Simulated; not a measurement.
Diatomic NH, multiplicity 3 (the spin of the measured ground state).

D_e counts from the fitted minimum to each atom's lowest state at the same level, without counterpoise.

Correlated levels freeze the cores.

Run with an electronic-structure code. Each number belongs to the level named beside it.

PBE/def2-TZVPP gives 3.821 eV for the bond energy D_e.

Task: Where do these levels fall relative to PBE: r2SCAN/def2-TZVPP, B3LYP/def2-TZVPP, wB97M-V/def2-TZVPP, B2PLYP/def2-TZVPP, CCSD(T)/aug-cc-pV5Z.

Result: r2SCAN/def2-TZVPP -0.183; B3LYP/def2-TZVPP -0.021; wB97M-V/def2-TZVPP -0.140; B2PLYP/def2-TZVPP -0.171; CCSD(T)/aug-cc-pV5Z -0.247 eV. 0 of 5 lie above PBE; the widest gap is to CCSD(T)/aug-cc-pV5Z.
